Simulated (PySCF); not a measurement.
Some computed properties have been withheld. Give your best values.

Compound: C₄HFN (charge -1).
SMILES with atom numbers: `[CH:1]#[C:2][C-:3]([F:4])[C:5]#[N:6]` (hydrogens: H7 on C1)

| property | level | value |
| --- | --- | --- |
| rotational constants A, B, C | PBE0-D3(BJ)/def2-SVP | ? |
| HOMO energy | PBE0/pcSseg-1 | ? |
| LUMO energy | PBE0/pcSseg-1 | 4.30 eV |
| 13C chemical shifts (computed TMS as zero) by class | GIAO PBE0/pcSseg-1 | ? |
| 1H chemical shifts (computed TMS as zero) by class | GIAO PBE0/pcSseg-1 | ? |
| isotropic shieldings of nuclei other than C and H, by class | GIAO PBE0/pcSseg-1 | -95 (N6), 470 (F4) ppm |
| largest of the computed one-bond spin–spin couplings (means over like bonds) | B3LYP/pcJ-1 | 19F–13C -207.3 (F4–C3), 13C–1H +175.9 (C1–H7), 13C–13C +139.4 (C2–C3), 13C–13C +133.8 (C3–C5), 13C–13C +125.5 (C1–C2), 15N–13C -18.6 (N6–C5) Hz |

Gas-phase values; electronic properties from PySCF, density fitting. Geometry: PBE0-D3(BJ)/def2-SVP; no solvent, vibrations or thermal averaging. The geometry's basis has no diffuse functions, a weakness for an anion. No diffuse functions stand in pcJ-1 and pcSseg-1, which bears on an anion's orbital energies.

Q: Give the 1H chemical shifts (computed TMS as zero) by class.

A: 8.23 (H7) ppm.

Q: What is the HOMO energy?

A: -0.44 eV.

Q: The rotational constants A, B, C?

A: 6.341, 2.730, 1.916 GHz.

Q: The 13C chemical shifts (computed TMS as zero) by class?

A: 147.7 (C1), 139.4 (C2), 135.0 (C5), 123.3 (C3) ppm.

The rotational constants make it an asymmetric top with κ = (2B − A − C)/(A − C) = -0.63, nearer the prolate limit (−1). With B = h/(8π²I), that is 505.379 GHz u Å² over I, the principal moments of inertia are 79.7, 185.1 and 263.7 u Å² (most abundant isotopes); the inertial defect Ic − Ia − Ib is -1.1 u Å² (zero for a rigid planar frame, negative otherwise).

Wall times with 7 atoms in the input: PBE0/pcSseg-1 NMR shielding, 5.8 s; B3LYP/pcJ-1 indirect spin-spin coupling, 20 s; PBE0-D3(BJ)/def2-SVP geometry optimisation, 20 s. They ran on one thread (processor not recorded). This isn't a like-for-like benchmark.
